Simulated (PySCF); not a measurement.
NMR data simulated for an unnamed compound:

1H NMR (300 MHz, computed): δ 0.98 (m, 1H), 0.90 (m, 2H), 0.82 (m, 2H).

13C{1H} NMR (computed): δ 126.7 (C), 9.2 (CH2), -2.2 (CH).

PySCF 2.14 calculation with σ from GIAO-PBE0/pcSseg-1, B3LYP/pcJ-1 coupling constants (spin–dipole term only in couplings to heteroatoms) and geometry: PBE0-D3(BJ)/def2-SVP; isolated molecule, one conformer, fast rotation and ring inversion assumed for equivalent nuclei, relativity neglected.

References, each an isolated molecule treated in the same way: TMS for 1H and 13C.

Q: Which of these does the molecule contain: a ketone, a three-membered ring, a non-aromatic C=C double bond, a nitrile, a Si–CH3 group?

A: 
- A ketone: no.
- A three-membered ring: yes.
- A non-aromatic C=C double bond: no.
- A nitrile: yes (δC 126.7).
- A Si–CH3 group: no.

The data belong to `N#CC1CC1`, C4H5N; they needn't prove each group on their own.

Carbon signals by region: 1 in the sp2 and nitrile region (100–160 ppm), 2 below 50 ppm.

Splittings below 1 Hz are ignored in the labels, and close J values are merged. Couplings among chemically equivalent protons are left out too, so labels in AA′BB′ or AA′XX′ sets are apparent multiplicities. Unscaled 3J(H,H) at this level run about 9 % above measured values. Shifts are as computed. Against solution values, carbons near 30 ppm lie about +2 ppm off and those near 130 ppm about +4 ppm. Of 246 compounds with measured shifts, 49 miss one by over three times the rms of a fit or turn the order of signals round; such compounds aren't used in these exercises.

Wall-clock times with 10 atoms in the input: PBE0/pcSseg-1 NMR shielding, 6.5 s; B3LYP/pcJ-1 indirect spin-spin coupling, 12 s. They ran on one thread (processor not recorded). This isn't a like-for-like benchmark.
